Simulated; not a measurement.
Debugging vertical energies of changing the electron count of C₃H₅ClO, SMILES O=CCCCl (the DFT code, driven from Python).

The script, `ip_c3h5clo.py`:
```python
"""Vertical ionisation energy of C3H5ClO."""

import dft as az


def total_energy(molecule, charge=0, unpaired=0):
    calc = (
        molecule.calculation()
        .basis(gaussian="def2-SVPX")
        .correlation("mp2")
    )
    if charge:
        calc = calc.charge(charge)
    if unpaired:
        calc = calc.spin("collinear", total=unpaired)
    report = calc.run(threads=1, pin="off").report
    if report["published_state_doubts"]:
        print("  doubts:", report["published_state_doubts"])
    return report["free_energy_ev"]

geometry_ang = [
    ("O", [1.3092, -1.5093, -0.4751]),
    ("C", [1.3302, -0.4482, 0.1394]),
    ("C", [0.2262, 0.5759, 0.1065]),
    ("C", [-1.1097, -0.0174, -0.2998]),
    ("Cl", [-1.8324, -0.9398, 1.0446]),
    ("H", [2.2272, -0.1515, 0.71]),
    ("H", [0.1637, 1.0468, 1.0937]),
    ("H", [0.5313, 1.3463, -0.6098]),
    ("H", [-1.0303, -0.6843, -1.1632]),
    ("H", [-1.8152, 0.7816, -0.5463]),
]
geometry = az.Crystal.molecule()
for symbol, xyz in geometry_ang:
    geometry = geometry.atom(symbol, xyz)

# total-energy differences at one geometry
parent = total_energy(geometry, 0, 0)
cation = total_energy(geometry, 1, 1)
print(f"E(N)   = {parent:.5f} eV")
print(f"E(N-1) = {cation:.5f} eV  (1 unpaired)")
print(f"vertical ionisation energy {cation - parent:.3f} eV")
```

Running `python ip_c3h5clo.py` prints:
```text
Traceback (most recent call last):
  File "ip_c3h5clo.py", line 38, in <module>
    parent = total_energy(geometry, 0, 0)
  File "ip_c3h5clo.py", line 16, in total_energy
    report = calc.run(threads=1, pin="off").report
             ~~~~~~~~^^^^^^^^^^^^^^^^^^^^^^
  ...
dft.GaussianBasisError: pseudopotentials/gaussian/def2-svpx.bse can't be read: No such file or directory (os error 2)
```
(Library frames cut from the traceback.)

What is wrong, and how is it mended?

The fault: the library has no basis set of that name. The correction:

```diff
--- before
+++ after
@@ -8,3 +8,3 @@
         molecule.calculation()
-        .basis(gaussian="def2-SVPX")
+        .basis(gaussian="def2-SVP")
         .correlation("mp2")
```

After the fix:

```console
$ python ip_c3h5clo.py
E(N)   = -17722.79547 eV
E(N-1) = -17712.23542 eV  (1 unpaired)
vertical ionisation energy 10.560 eV
```

Reading the output:
- Total energies depend on the basis set; only differences at equal settings carry meaning.
- The geometry is a force-field or estimated start, not a minimum of this method, and the basis set is short of its limit. All parts are taken at fixed geometry, without zero-point energy. At an unrelaxed start these energies can be a whole eV from those at the minimum, and a small affinity can change sign.
- Timing: 17 s on 1 thread of Arm Neoverse V1 (shared host), peak memory 0.33 GiB.
